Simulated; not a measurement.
PBE against CCSD(T) for LiH. Each level is taken at its own relaxed geometries (where no basis is named, def2-TZVP; no orbitals frozen; DFT functionals carry a dispersion term only where D3 is named; B3LYP without a tag has the VWN-RPA local term).

The structure compared is the lowest at CCSD(T) among those that both levels reach and that pass the checks made (modes over 15 cm⁻¹, clear bonding, no singlet with degenerate open orbitals and, where defined, T1 under 0.022 for singlets or 0.03 for open shells and <S²> within 0.1 of the pure value). Its geometry at PBE:

```xyz
2

Li     0.4463     0.1582    -0.6484
H     -0.4463    -0.1582     0.6484
```
Charge 0, spin multiplicity 1.

| quantity | B3LYP/6-31G* | HF/STO-3G | LDA/6-31G* | PBE | r2SCAN | r2SCANh | B3LYP (VWN5) | CCSD(T) |
|---|---|---|---|---|---|---|---|---|
| mean Li–H bond of the singlet (Å) | 1.621 | 1.511 | 1.641 | 1.606 | 1.604 | 1.601 | 1.592 | ___ |
| highest mode of the singlet (cm⁻¹) | 1400 | 1868 | 1353 | 1380 | 1395 | 1405 | 1421 | ___ |

Problem. Estimate the withheld CCSD(T) values from the levels shown.

Solution. 
- mean Li–H bond of the singlet (Å), CCSD(T): 1.594
- highest mode of the singlet (cm⁻¹), CCSD(T): 1414

PBE − CCSD(T): mean Li–H bond of the singlet (Å) +0.011; highest mode of the singlet (cm⁻¹) -34.

Singlets are restricted at CCSD(T). Singlets are unrestricted at B3LYP/6-31G*, HF/STO-3G, LDA/6-31G*, PBE, r2SCAN, r2SCANh, B3LYP (VWN5). CCSD(T) started from a stationary point reached with r2SCANh/def2-TZVP. Multiplicity 3 is left out (a loose contact at CCSD(T)). Multiplicity 5 is left out (unconverged or unlike at the two levels, or too high above the lowest end found). 

CCSD(T) is a level with limits of its own, so these are differences from it and not errors. Differences are taken before rounding.
Bonds are judged by distance (1.2 times the sum of covalent radii, 1.32 for bridging hydrogen, 1.5 where pieces are held stiffly; atoms across a flat four-ring of two O, N, S or halogen bridges, and doubly bridged s-block atoms, are not joined).
